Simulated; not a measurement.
Noncovalent pair: H2O (SMILES O) (first 3 atoms) with ClF (SMILES FCl); geometry from B3LYP-D3(BJ)/def2-TZVP.
(charge 0, multiplicity 1):
```xyz
5

O     -0.329     0.464     0.027
H     -0.715    -0.333    -0.355
H      0.547     0.550    -0.368
F      0.388    -0.502     3.966
Cl     0.085    -0.093     2.376
```

Counterpoise-corrected where a basis set is named; no monomer relaxation.

Cores are frozen in the correlated methods.

Codes used: unnamed code (Gaussian orbitals). Each number belongs to the level named beside it.

Q: Estimate the interaction energy that MP2/aug-cc-pV(T+d)Z returns for this input.

A: -235 meV

Q: Give the interaction energy at the level CCSD/aug-cc-pV(D+d)Z.

A: -150 meV

Q: Predict the interaction energy from CCSD(T)/aug-cc-pV(T+d)Z.

A: -205 meV

The program is a first-principles code.
